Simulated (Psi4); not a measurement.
# CH5Si (SMILES C[SiH2]) at UCCSD/aug-cc-pVDZ

Aim: the vertical doublet–quartet gap of CH5Si at UCCSD/aug-cc-pVDZ, from 2 runs. 

The calculation is run with Psi4 1.11.

1 further run of the same task is left out (set aside as unsound or not needed).

### Step 1. The structure to begin with

CH5Si has 7 atoms, charge 0, and is taken as a doublet. SMILES: `C[SiH2]`. Geometry: relaxed at PBE0-D4/def2-TZVP.

Bond lengths: C1–Si2 1.875 Å, C1–H3 1.094 Å, C1–H4 1.092 Å, C1–H5 1.092 Å, Si2–H6 1.491 Å, Si2–H7 1.490 Å. Angles: C1–Si2–H6 111.8°, C1–Si2–H7 111.8°, Si2–C1–H3 110.5°, Si2–C1–H4 110.8°, Si2–C1–H5 110.8°, H6–Si2–H7 109.5°, H3–C1–H4 108.1°, H3–C1–H5 108.2°, H4–C1–H5 108.3°.

### Step 2. The energy at UCCSD/aug-cc-pVDZ

ch5si.xyz reads:

```xyz
7
CH5Si
C     -0.122600    -0.803200     0.095200
Si     0.176200     1.034800     0.314000
H     -0.204800    -1.054900    -0.966600
H      0.699200    -1.383300     0.519500
H     -1.047100    -1.107700     0.589500
H     -0.951500     1.846400    -0.225700
H      1.450600     1.468000    -0.326000
```

run.py reads:

```python
import psi4

psi4.set_memory(2200000000)
psi4.set_num_threads(1)
psi4.core.set_output_file('output.dat', False)

with open('ch5si.xyz') as f:
    atoms = ''.join(f.readlines()[2:])
molecule = psi4.geometry('0 2\n' + atoms + 'symmetry c1\nno_reorient\nno_com')

options = {'basis': 'aug-cc-pVDZ', 'reference': 'uhf', 'puream': True, 'e_convergence': 1e-09, 'd_convergence': 1e-08, 'scf_type': 'pk', 'num_frozen_docc': 6, 'maxiter': 100}
psi4.set_options(options)

e = psi4.energy("ccsd")
print(f'total energy {e:.8f} hartree = {e * 27.211386:.5f} eV')
```

Started as:

```sh
$ python run.py
```

output.dat:

```text
[...]
  Running in c1 symmetry.
[...]
  Nuclear repulsion =   55.683077117445883
[...]
  Multiplicity = 2
[...]
  Nalpha       = 13
  Nbeta        = 12
[...]
    Number of basis functions: 95
[...]
   @UHF iter   1:  -329.57500978567595   -5.73470e-01   3.97639e-03 ADIIS/DIIS
[...]
   @UHF iter  13:  -329.67414475097905   -3.06954e-12   3.43472e-09 DIIS
[...]
   @S^2 Observed:                7.540956315E-01
[...]
    Orbital Energies [Eh]
    ---------------------
    Alpha Occupied:
       1A    -68.784710     2A    -11.222592     3A     -6.133149
       4A     -4.245279     5A     -4.236095     6A     -4.235997
       7A     -0.955279     8A     -0.695308     9A     -0.568390
      10A     -0.567107    11A     -0.471789    12A     -0.461492
      13A     -0.319119
    Alpha Virtual:
      14A      0.035709    15A      0.049979    16A      0.054412
      17A      0.055976    18A      0.078303    19A      0.085878
      20A      0.089159    21A      0.096127    22A      0.143507
      23A      0.161023    24A      0.161820    25A      0.164848
[...]
  @UHF Final Energy:  -329.67414475097905
   => Energetics <=
    Nuclear Repulsion Energy =             55.6830771174458832
    One-Electron Energy =                -565.3612177142316568
    Two-Electron Energy =                 180.0039958458067417
    Total Energy =                       -329.6741447509790532
  UHF NO Occupations:
  HONO-2 :   11  A 1.9997899
  HONO-1 :   12  A 1.9984240
[...]
 Multipole Moments:
 ------------------------------------------------------------------------------------
     Multipole            Electronic (a.u.)      Nuclear  (a.u.)        Total (a.u.)
 ------------------------------------------------------------------------------------
 L = 1.  Multiply by 2.5417464519 to convert [e a0] to [Debye]
 Dipole X            :         -3.2234824            3.1702045           -0.0532779
 Dipole Y            :        -18.1584653           17.8324006           -0.3260647
 Dipole Z            :         -8.6622961            8.6131827           -0.0491134
 Magnitude           :                                                    0.3340193
[...]
      * MP2 total energy                      = -329.921649789976129
[...]
      * CCSD total energy                     = -329.960735018418291
```

The script printed:

```text
total energy -329.96073502 hartree = -8978.68893 eV
```

Wall time 77 s (1 thread of AMD EPYC 7R43 (Zen 3), shared host); peak memory 0.92 GiB.

### Step 3. The quartet

input.inp reads:

```
memory 2200 mb

molecule {
  0 4
  C     -0.122600    -0.803200     0.095200
  Si     0.176200     1.034800     0.314000
  H     -0.204800    -1.054900    -0.966600
  H      0.699200    -1.383300     0.519500
  H     -1.047100    -1.107700     0.589500
  H     -0.951500     1.846400    -0.225700
  H      1.450600     1.468000    -0.326000
  symmetry c1
  no_reorient
  no_com
}

set basis aug-cc-pVDZ
set reference uhf
set puream true
set e_convergence 1e-09
set d_convergence 1e-08
set scf_type pk
set num_frozen_docc 6
set maxiter 100

e = energy("ccsd")
```

Started as:

```sh
$ psi4 -i input.inp -o input.out -n 1
```

input.out:

```text
[...]
  Running in c1 symmetry.
[...]
  Nuclear repulsion =   55.683077117445883
[...]
  Multiplicity = 4
[...]
  Nalpha       = 14
  Nbeta        = 11
[...]
    Number of basis functions: 95
[...]
   @UHF iter   1:  -329.20398331144742   -2.02443e-01   4.66481e-03 DIIS/ADIIS
[...]
   @UHF iter  26:  -329.36962143886876   -4.06999e-11   7.52657e-09 DIIS
[...]
   @S^2 Observed:                3.776228783E+00
[...]
    Orbital Energies [Eh]
    ---------------------
    Alpha Occupied:
       1A    -68.862162     2A    -11.250268     3A     -6.211554
       4A     -4.320416     5A     -4.319213     6A     -4.311384
       7A     -0.990102     8A     -0.826222     9A     -0.672716
      10A     -0.593840    11A     -0.578618    12A     -0.527972
      13A     -0.383658    14A     -0.122848
    Alpha Virtual:
      15A      0.034002    16A      0.034656    17A      0.040133
      18A      0.048591    19A      0.071861    20A      0.080483
      21A      0.080795    22A      0.101574    23A      0.121566
      24A      0.133901    25A      0.142833    26A      0.148240
[...]
  @UHF Final Energy:  -329.36962143886876
   => Energetics <=
    Nuclear Repulsion Energy =             55.6830771174458832
    One-Electron Energy =                -563.6740144529525196
    Two-Electron Energy =                 178.6213158966378955
    Total Energy =                       -329.3696214388687622
  UHF NO Occupations:
  HONO-2 :   12  A 1.0000000
  HONO-1 :   13  A 1.0000000
[...]
 Multipole Moments:
 ------------------------------------------------------------------------------------
     Multipole            Electronic (a.u.)      Nuclear  (a.u.)        Total (a.u.)
 ------------------------------------------------------------------------------------
 L = 1.  Multiply by 2.5417464519 to convert [e a0] to [Debye]
 Dipole X            :         -3.1563311            3.1702045            0.0138734
 Dipole Y            :        -17.6117158           17.8324006            0.2206848
 Dipole Z            :         -9.0681217            8.6131827           -0.4549390
 Magnitude           :                                                    0.5058298
[...]
      * MP2 total energy                      = -329.617787164358333
[...]
      * CCSD total energy                     = -329.656963358118503
[...]
```

Wall time 2 min (1 thread of AMD EPYC 7R43 (Zen 3), shared host); peak memory 0.97 GiB.

### Step 4. What came out

At UCCSD/aug-cc-pVDZ, 6 core orbitals frozen:

| quantity | value |
| --- | --- |
| doublet: total energy | -329.96074 Eh |
| doublet: HOMO energy (Hartree–Fock orbitals) (highest over α and β) | -8.68 eV |
| doublet: LUMO energy (Hartree–Fock orbitals) (lowest over α and β) | 0.87 eV |
| doublet: correlation energy (6 core orbitals frozen) | -286.6 mEh |
| doublet: ⟨S²⟩ of the reference determinant | 0.754 |
| doublet: T1 diagnostic | 0.017 |
| quartet: total energy | -329.65696 Eh |
| quartet: HOMO energy (Hartree–Fock orbitals) (highest over α and β) | -3.34 eV |
| quartet: correlation energy (6 core orbitals frozen) | -287.3 mEh |
| quartet: ⟨S²⟩ of the reference determinant | 3.776 |
| quartet: T1 diagnostic | 0.038 |
| vertical energy of the quartet above the doublet | 8.266 eV |

At this shape the quartet lies 8.27 eV (191 kcal/mol) above the doublet.
